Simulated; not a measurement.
Bulk modulus B0 (GPa) of solids drawn from the class of oxides, at two levels: PBEsol (PAW), and r²SCAN (PAW).

| solid | PBEsol | r²SCAN | shift (%) |
|---|---|---|---|
| stishovite (SiO2) | 284 | 302 | +6.3 |
| rock-salt MgO | 157 | 167 | +6.4 |
| SiO2 (P4₁2₁2, No. 92) | 13.0 | 14.5 | +11.5 |
| corundum Cr2O3 | 217 | 234 | +7.8 |
| hematite (α-Fe2O3) | 173 | 210 | +21 |
| PbO (Pbcm, No. 57) | 17.5 | 14.2 | -18.9 |
| antiferromagnetic (type II) rock-salt NiO | 223 | 217 | -2.7 |
| anatase TiO2 (metastable phase) | 181 | 190 | +5.0 |
| rutile PbO2 | 125 | 134 | +7.2 |
| rutile CrO2 | 256 | 253 | -1.2 |

The shifts run from -18.9 % to +21 %, with a median of +6.4 %.

Over all 10 rows r²SCAN is the larger in 7.

Database compounds that came out metallic weren't drawn.

The program's runs of these crystals have no spin polarisation, but for corundum Cr2O3, hematite (α-Fe2O3), antiferromagnetic (type II) rock-salt NiO, rutile CrO2.

Density-functional runs with spin start from opposed moments for corundum Cr2O3, opposed moments for hematite (α-Fe2O3), opposed moments for antiferromagnetic (type II) rock-salt NiO, parallel moments for rutile CrO2.

Spin–orbit coupling is left out, also for the solids with elements from indium on (PbO, rutile PbO2); its size isn't shown.

Each level is taken at its own relaxed cell. The program's density-functional and Hartree–Fock values are scalar-relativistic unless marked +SOC, with PAW data made under PBE.
